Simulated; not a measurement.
`CCC(C)C` + H₂S → `CCC(C)S` + CH₄  (substitution at a C–C bond)

Computed with an electronic-structure code on PBE0-D4/def2-TZVP structures; ΔE is electronic, products minus reactants. CCSD(T)/CBS adds triple-zeta CCSD(T) − MP2 to the extrapolated MP2 energy (def2 sets, frozen cores). This one scheme is used for every species. Functionals use def2-TZVPP. B3LYP here is the variant with VWN-RPA as its local correlation; programs differ in this. HSE06 is defined as in plane-wave codes. Each species was taken in one conformer, which may not be the lowest.

```
   level  ΔE (kJ/mol)
 PBE0-D4         -4.0
B3LYP-D4         -5.4
HSE06-D4         -4.2
  revPBE         -6.2
```

(1) What does CCSD(T)/CBS give? (Best estimate.)

Largest T1 diagnostic among the species: 0.009.

## Answers

(1) Computed: -2.4 kJ/mol. The listed levels differ from it by -1.6, -3.0, -1.8, -3.8 kJ/mol.

Leaving LDA and LC-ωPBE aside and taking each functional with its dispersion term where it has one, the values, not all of them listed here, spread over 7.3 kJ/mol, from BLYP-D4 to CAM-B3LYP-D4. LDA lies +3.2 kJ/mol from PBE without D4. At CCSD(T), def2-SVP lies +9.6 kJ/mol from the extrapolated value and def2-TZVPP +2.8 kJ/mol.

CCSD(T)/CBS has its own doubt, a few kJ/mol and more with outer-core shells, so smaller differences from it don't rank the levels.

Wall-clock times of runs on species here: CCSD(T)/def2-TZVPP single point (4 runs), 0.3 s to 5.2 min each. They ran on 2 to 4 threads of AMD EPYC 7R13 or Intel Xeon (where recorded), plus one NVIDIA H100 GPU for one of the runs. Some shared hosts and GPUs; development build.
